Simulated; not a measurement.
Input file:

```yaml
crystal:
  periodic: [false, false, false]
  atoms:
    - {symbol: Si, position_ang: [0.000000, 0.067650, -0.078712]}
    - {symbol: H, position_ang: [0.000000, -1.225497, -0.823444]}
    - {symbol: H, position_ang: [0.439321, -0.329762, 1.508342]}
    - {symbol: H, position_ang: [-0.439321, -0.329762, 1.508342]}
basis:
  gaussian: {orbitals: aug-cc-pVDZ}
total_charge: 1
magnetization: {spin_polarized: false, initial_magnetization: 2}
correlation: {method: fci, electrons: outside_noble_gas}
```

```sh
$ dft run in.yaml --threads 2 --pin off --events-out ev --progress --plain --max-ram 49920MiB --backend cuda --devices 0, --max-vram 37GiB
```

The program prints:

```
923 factors; integrals over basis functions are off by at most 1.6e-7 eV
mean field evaluation 1: about -7897.1226 eV, gradient 8.5e0 eV
mean field evaluation 2: about -7897.1225 eV, gradient 8.5e0 eV
mean field evaluation 4: about -7897.9766 eV, gradient 8.0e-1 eV
mean field evaluation 8: about -7897.9915 eV, gradient 2.3e-3 eV
mean field -7897.99147431 eV, -290.2458332301 hartree, gradient 1.9e-6 eV, S^2 2.000000; 0 other end points of the search recorded, 0 dependent functions left out
mean field evaluation 16: about -7898.0367 eV, gradient 3.6e-1 eV
5 core orbitals not correlated: weight in the atoms' cores, before any rotation towards them, 1.000 or more for the frozen orbitals, at most 0.000 for the correlated occupied ones
reference -7897.99147431 eV, -290.2458332301 hartree; 4, 2 occupied and 45, 47 virtual orbitals, 923 factors
state -7900.91591238 eV, -290.3533043467 hartree
Total energy: -7900.91591238 eV, -290.3533043467 hartree
```

Ran on 2 threads of AMD EPYC 7R13 with a shared H100 80 GB, shared host: 32 s wall, 0.86 GiB peak host memory.
